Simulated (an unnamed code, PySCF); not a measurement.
System: C2H7O2Si (charge 0, doublet). It need not be the lowest isomer of its formula. SMILES: [O][Si](C)(O)C
Coordinates optimised at B3LYP-D3(BJ)/def2-TZVP (unnamed code):
```
Si
O 1 1.6486
H 2 0.9605 1 118.43
O 1 1.6546 2 114.12 3 -46.19
C 1 1.8613 2 105.33 3 -168.99
H 5 1.0903 1 110.70 2 -176.56
H 5 1.0907 6 108.61 1 121.61
H 5 1.0917 6 108.95 7 117.48
C 1 1.8829 2 111.80 3 67.02
H 9 1.0894 1 111.25 2 174.70
H 9 1.0900 10 108.73 1 -123.25
H 9 1.0933 10 109.19 11 -118.33
```
Charge 0, spin multiplicity 2.


Quantity: enthalpy of formation at 298 K (from the atomisation energy, B3LYP-D3(BJ)/def2-TZVP harmonic zero-point and thermal terms from PySCF, and the atoms' enthalpies of formation in the G2/97 table, which holds older values for B and Si; no spin-orbit terms, and no core term in the frozen-core levels), in kcal/mol. Valence correlation only, unless marked. Open shells are spin-unrestricted. No spin-orbit coupling. No relativistic terms. The coupled-cluster limit lacks core correlation, which all-electron functionals hold. CBS(X,Y): correlation extrapolated as X^-3; Hartree-Fock from the larger set.

```
level                                        program  enthalpy of formation at 298 K (kcal/mol)  minus last row
------------------------------------  --------------  -----------------------------------------  --------------
HF/6-31G*                                    unnamed                                      182.8           301.1
HF/cc-pV(T+d)Z                               unnamed                                      165.4           283.7
SVWN5/def2-TZVPD                             unnamed                                     -266.9          -148.6
PBE-D3(BJ)/def2-TZVPD                unnamed + dftd3                                     -133.1           -14.8
BLYP-D4/def2-TZVPD                   unnamed + dftd4                                     -114.9             3.4
BLYP/def2-TZVPD                              unnamed                                     -102.8            15.5
revPBE-D3(BJ)/def2-TZVPD             unnamed + dftd3                                     -104.0            14.3
revPBE-D4/def2-TZVPD                 unnamed + dftd4                                     -107.2            11.1
r2SCAN-D3(BJ)/def2-TZVPD             unnamed + dftd3                                     -122.2            -3.9
PBE0/def2-TZVP                               unnamed                                     -108.6             9.7
BHLYP-D3(BJ)/def2-TZVPD              unnamed + dftd3                                      -87.7            30.6
BHLYP-D4/def2-TZVPD                  unnamed + dftd4                                      -86.5            31.8
HSE06-D3(BJ)/def2-TZVPD              unnamed + dftd3                                     -113.8             4.5
LC-wPBE-D3(BJ)/def2-TZVPD            unnamed + dftd3                                     -116.9             1.4
B2PLYP/def2-TZVPD                            unnamed                                     -100.7            17.6
MP2/6-31G                                    unnamed                                       88.4           206.7
MP2/cc-pV(T+d)Z                              unnamed                                     -101.9            16.4
CCSD/6-31G                                   unnamed                                       93.8           212.1
CCSD/6-31G*                                  unnamed                                        1.4           119.7
CCSD(T)/STO-3G                               unnamed                                      -72.8            45.5
CCSD(T)/CBS(cc-pV(T+d)Z,cc-pV(Q+d)Z)         unnamed                                     -118.3             0.0
```
